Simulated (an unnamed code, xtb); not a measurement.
System: CHO, charge 0, multiplicity 2. It need not be the lowest isomer of its formula. SMILES: [O][CH]

Atoms: C1, O2, H3. Bonds: C1-O2, C1-H3.

Optimised bond lengths (Å) and angles (degrees) at several levels: GFN-FF with xtb; GFN1-xTB with xtb; SVWN5/def2-TZVP with the unnamed code; PBE/def2-TZVP with the unnamed code; r2SCAN/def2-TZVP with the unnamed code; PBE0/def2-TZVP with the unnamed code; MP2/def2-TZVP with the unnamed code.

```json
[
 {"coordinate": "C1-O2", "GFN-FF": "1.243", "GFN1-xTB": "1.180", "SVWN5/def2-TZVP": "1.173", "PBE/def2-TZVP": "1.182", "r2SCAN/def2-TZVP": "___", "PBE0/def2-TZVP": "1.169", "MP2/def2-TZVP": "1.181"},
 {"coordinate": "C1-H3", "GFN-FF": "1.033", "GFN1-xTB": "1.107", "SVWN5/def2-TZVP": "1.140", "PBE/def2-TZVP": "1.137", "r2SCAN/def2-TZVP": "___", "PBE0/def2-TZVP": "1.125", "MP2/def2-TZVP": "1.120"},
 {"coordinate": "O2-C1-H3", "GFN-FF": "138.6", "GFN1-xTB": "125.2", "SVWN5/def2-TZVP": "123.8", "PBE/def2-TZVP": "124.0", "r2SCAN/def2-TZVP": "___", "PBE0/def2-TZVP": "124.8", "MP2/def2-TZVP": "124.1"}
]
```

Question: Some entries are withheld; supply them.

Answer: 
- C1-O2, r2SCAN/def2-TZVP: 1.174
- C1-H3, r2SCAN/def2-TZVP: 1.129
- O2-C1-H3, r2SCAN/def2-TZVP: 124.4
